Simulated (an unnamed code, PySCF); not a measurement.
System: C5H12O (charge 0, singlet). 
Geometry from a B3LYP-D3(BJ)/def2-TZVP (unnamed code) optimisation:
```
C
H 1 1.0957
H 1 1.0958 2 106.06
C 1 1.5266 2 109.30 3 -118.02
H 4 1.0939 1 110.11 2 -63.19
H 4 1.0970 5 106.61 1 118.51
C 4 1.5214 5 108.66 6 117.41
H 7 1.0916 4 110.16 5 62.67
H 7 1.0982 8 107.26 4 -119.68
O 7 1.4242 8 105.36 9 -117.93
H 10 0.9633 7 108.41 8 179.95
C 1 1.5270 2 109.14 3 117.47
H 12 1.0947 1 109.12 2 64.54
H 12 1.0949 13 106.11 1 -117.48
C 12 1.5258 13 109.60 14 -118.24
H 15 1.0915 12 111.49 13 58.05
H 15 1.0927 16 107.74 12 122.10
H 15 1.0927 16 107.74 17 115.76
```

PBE beside other levels, property by property. Correlated levels leave the core frozen unless marked. UHF or UKS for open shells. Spin-orbit coupling is left out. Non-relativistic. Basis-set limits of correlation are two-point, X^-3; Hartree-Fock from the larger set. [CCSD(T)-MP2]/basis is that difference in the basis named. Rows marked 298 K are enthalpies with B3LYP-D3(BJ) harmonic zero-point and thermal terms. Enthalpies of formation rest on the atoms' values in the G2/97 table (older ones for B and Si), with no core term in the frozen-core levels. Frequencies are from the unnamed code or PySCF. The coupled-cluster column (unnamed code) is a level with limits of its own: (a) RI-MP2/CBS(cc-pVTZ,cc-pVQZ)+[CCSD(T)-MP2]/cc-pVTZ; (b) CCSD(T)/CBS(cc-pVTZ,cc-pVQZ).

```
property                                                                  PBE0/def2-TZVPD (unnamed code)  B2PLYP-D3(BJ)/def2-TZVPD (unnamed code + dftd3)  B2PLYP/def2-TZVPD (unnamed code)  coupled cluster  measured
------------------------------------------------------------------------  ------------------------  -----------------------------------------  --------------------------  ---------------  --------
C-H bond dissociation enthalpy, 298 K, to [CH2]CCCCO + H atom (kcal/mol)                      97.1                                       99.0                        98.8        102.0 (a)         -
C-H bond dissociation enthalpy, 298 K, to CC[CH]CCO + H atom (kcal/mol)                       94.7                                       96.7                        96.7        100.3 (a)         -
H-O bond dissociation enthalpy, 298 K, to CCCCC[O] + H atom (kcal/mol)                        97.6                                      100.8                       100.5        105.9 (a)         -
proton affinity at O, enthalpy at 298 K, to CCCCC[OH2+] (kcal/mol)                           189.1                                      188.3                       188.0        188.9 (a)         -
C-H bond dissociation enthalpy, 298 K, to CCC[CH]CO + H atom (kcal/mol)                       94.2                                       96.5                        96.3        100.2 (a)         -
C-H bond dissociation enthalpy, 298 K, to CCCC[CH]O + H atom (kcal/mol)                       90.0                                       92.3                        92.1         96.1 (a)         -
C-H bond dissociation enthalpy, 298 K, to C[CH]CCCO + H atom (kcal/mol)                       94.1                                       96.3                        96.1         99.9 (a)         -
enthalpy of formation at 298 K by atomisation (kcal/mol)                                     -69.9                                      -51.9                       -46.0        -68.0 (b)     -70.4
```

Measured values: CRC Handbook, as tabulated in the package chemicals; they hold spin-orbit effects, and any other conformers, which all levels lack, and core correlation, which the frozen-core levels lack. This is an older compilation, not checked against later work.

### Question
What does PBE/def2-TZVPD (unnamed code) give for each property, and on which side of the measured value, or else of coupled cluster, does it fall?

### Answer

- C-H bond dissociation enthalpy, 298 K, to [CH2]CCCCO + H atom: PBE lies 4.9 kcal/mol below coupled cluster; PBE gives 97.1 kcal/mol.
- C-H bond dissociation enthalpy, 298 K, to CC[CH]CCO + H atom: PBE lies 6.4 kcal/mol below coupled cluster; PBE gives 93.9 kcal/mol.
- H-O bond dissociation enthalpy, 298 K, to CCCCC[O] + H atom: PBE lies 8.4 kcal/mol below coupled cluster; PBE gives 97.5 kcal/mol.
- proton affinity at O, enthalpy at 298 K, to CCCCC[OH2+]: PBE lies 0.9 kcal/mol below coupled cluster; PBE gives 188.0 kcal/mol.
- C-H bond dissociation enthalpy, 298 K, to CCC[CH]CO + H atom: PBE lies 6.9 kcal/mol below coupled cluster; PBE gives 93.3 kcal/mol.
- C-H bond dissociation enthalpy, 298 K, to CCCC[CH]O + H atom: PBE lies 7.1 kcal/mol below coupled cluster; PBE gives 89.0 kcal/mol.
- C-H bond dissociation enthalpy, 298 K, to C[CH]CCCO + H atom: PBE lies 6.4 kcal/mol below coupled cluster; PBE gives 93.5 kcal/mol.
- enthalpy of formation at 298 K by atomisation: PBE lies 20.0 kcal/mol below the measured value; PBE gives -90.4 kcal/mol.
